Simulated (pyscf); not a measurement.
**Elimination: HO–Nb(F)(F)(F)–F → O=Nb(F)(F)–F + hydrogen fluoride (HF)**

Gas phase, singlet surface, charge 0. Bonds broken: O1–H7, Nb2–F3. Bonds formed: F3–H7. Single points on ωB97X-D3(BJ)/def2-SVP structures (PySCF, gas phase).

Transition state (Å):

```xyz
7

O     -0.9332    -0.1045     1.3351
Nb     0.0114    -0.0401    -0.1596
F     -1.8483    -1.0817    -0.4629
F     -0.5966     1.1377    -1.4443
F      0.8184    -1.6214    -0.6641
F      1.5186     0.8801     0.3677
H     -1.7432    -0.7098     0.6699
```

One imaginary mode, 1251i cm⁻¹; descent along it reached the two sides named, in the forms told below.

```tsv
bond	change	reactant side (Å)	saddle	product side
O1–H7	breaks	0.966	1.210	2.260
Nb2–F3	breaks	1.878	2.153	2.416
F3–H7	forms	2.8	1.197	0.936
```

Electronic energies relative to a separately optimised reactant minimum with OH axial (kcal/mol). The descent from the saddle reached another reactant form, slightly lower at ωB97X-D3(BJ)/def2-TZVP; counted from that form, the barrier and reaction energy at this level are slightly higher. The thermal table below also starts from the axial form.

```tsv
level	barrier	reaction energy	reverse barrier
ωB97X-D3(BJ)/def2-TZVP	25.4	+22.7	2.7
PBE/def2-TZVP	21.6	+21.2	0.4
r²SCAN/def2-TZVP	24.3	+26.0	-1.7
B3LYP-D3(BJ)/def2-TZVP	25.6	+22.8	2.8
PBE0-D3(BJ)/def2-TZVP	24.2	+22.3	1.9
M06-2X/def2-TZVP	24.2	+21.7	2.5
ωB97M-D3(BJ)/def2-TZVP	25.2	+21.6	3.6
```

With ωB97M-D3(BJ)/def2-TZVP energies and thermal terms (ideal gas, 1 atm, RRHO with modes under 100 cm⁻¹ raised to 100, one conformer, R ln 2 for chiral ones without a mode under 150 cm⁻¹), in kcal/mol:

| T (K) | ΔH‡ | ΔG‡ | ΔH | ΔG |
|---|---|---|---|---|
| 298 | 22.5 | 22.6 | +20.3 | +10.6 |
| 600 | 21.6 | 23.2 | +19.7 | +0.9 |
| 900 | 21.1 | 24.1 | +18.9 | -8.4 |
| 1200 | 20.7 | 25.1 | +18.1 | -17.4 |

On the product side the descent ends in an adduct with a F–Nb contact, 8.6 kcal/mol under the separated species and 11.3 kcal/mol under the saddle at ωB97X-D3(BJ)/def2-TZVP. At r²SCAN the saddle lies under the separated products, which points to a path from their complex (located at ωB97X-D3(BJ) alone), and parting the products costs more than the saddle. What is counted as broken (F–Nb) persists as a longer contact in the product adduct; parting that adduct is a step of its own. At the saddle there is also a short H–Nb contact that neither side keeps. One saddle was located; it need not be the lowest between these sides. Elements past Kr carry the def2 core potentials, without spin-orbit coupling.
